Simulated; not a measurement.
Input for the program: R-wB97X-V/def2-TZVPPD on SiF4 (SMILES F[Si](F)(F)F) with ghost functions, monomers drawn apart or pushed together. Files ending in .json are basis or fitting sets from the Basis Set Exchange.

Input:
```yaml
crystal:
  periodic: [false, false, false]
  atoms:
    - {symbol: F, position_ang: [-0.35381616, 1.49951857, 3.49413968]}
    - {symbol: Si, position_ang: [-0.02537660, -0.01916000, 3.68872496]}
    - {symbol: F, position_ang: [-1.29866673, -0.89104523, 3.42253267]}
    - {symbol: F, position_ang: [1.12298515, -0.44389808, 2.70463441]}
    - {symbol: F, position_ang: [0.46024933, -0.25522432, 5.16125956]}
basis:
  gaussian:
    orbitals: def2-TZVPPD.json
    ghost_atoms:
      - {symbol: O, position_ang: [0.86698584, -0.27905425, -0.66582728]}
      - {symbol: C, position_ang: [0.03998839, 0.04391521, 0.07756955]}
      - {symbol: O, position_ang: [-0.79157941, 0.36871643, 0.81991630]}
hamiltonian:
  xc: {name: wB97X-V}
scf: {lower_state_search: off}
```

Program output:

```
WARN dft: RAYON_NUM_THREADS=6 ignored (pool sized by the plan → 6); use --threads N
Functional definition: wB97X-V
these checks for a lower state are left out or cut short: stability, starts, cluster_reference, orbital_swaps, neighbouring_geometries, increment
integrals: 0.53 GiB planned
1623 factors; their error is unknown
integrals: 0.57 GiB planned
426 factors; integrals over basis functions are off by at most 3.7e-5 eV
mean field: 3.39 GiB planned
mean field evaluation 1: about -18748.9038 eV, gradient 5.5e1 eV
mean field evaluation 2: about -18748.8673 eV, gradient 5.9e1 eV
mean field evaluation 4: about -18752.9430 eV, gradient 3.6e-1 eV
mean field evaluation 8: about -18752.9819 eV, gradient 4.1e-2 eV
mean field -18752.98190303 eV, -689.1593737087 hartree, gradient 7.4e-6 eV, S^2 0.000000; 0 other end points of the search recorded, 0 dependent functions left out
reference -18752.98190017 eV, -689.1593736034 hartree; 25, 25 occupied and 300, 300 virtual orbitals, 1623 factors
Total energy: -18752.98190017 eV, -689.1593736034 hartree
Checks for a lower state left out: stability, starts, cluster_reference, orbital_swaps, neighbouring_geometries, increment
```

The calculation finished and met its thresholds.

Cost: around 23 core-seconds (rough).
